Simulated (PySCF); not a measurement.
Computed XPS line lists of a few unrelated compounds.

Method: delta-SCF UKS SCAN, pcX-2 on the ionised atom, pcseg-1 elsewhere, spin-free X2C in PySCF. Geometries: PBE0-D3(BJ)/def2-SVP; isolated species, one conformer each.

Line lists (1s up to Mg, 2p3/2 beyond, nothing for Ga or Ge; areas count atoms within a level, one atom standing for each set equivalent by bonding):
1. C 1s: 289.96 eV
2. C 1s: 291.76 eV; N 1s: 405.41 eV
3. C 1s: 289.70 (area 1), 290.16 (area 1), 290.48 (area 1) eV

Structures:
A. `C=C[CH2][GaH2]`
B. `c1cnccn1`
C. `[CH3][GeH]([CH3])[CH3]`

**Question.** Which list belongs to which compound?

**Answer.** 
- 1 = C: no other candidate has these counts of sites. C 1s: 289.96 sp3 carbon bound to germanium (×3).
- 2 = B: no other candidate has this set of levels. C 1s: 291.76 aromatic CH next to a ring nitrogen (×4); N 1s: 405.41 pyridine-type nitrogen (×2).
- 3 = A: no other candidate has these counts of sites. C 1s: 289.70 terminal =CH2 carbon, 290.16 allylic carbon, 290.48 alkene CH carbon.

1 of these hole states is spin-contaminated (⟨S²⟩ 0.86, against 0.75; counted from 0.85) and less certain.

Run times: 3 timed runs behind this (inputs of 10 to 14 atoms) took 8.1 to 29 s of wall time each, on one thread (processor not recorded).
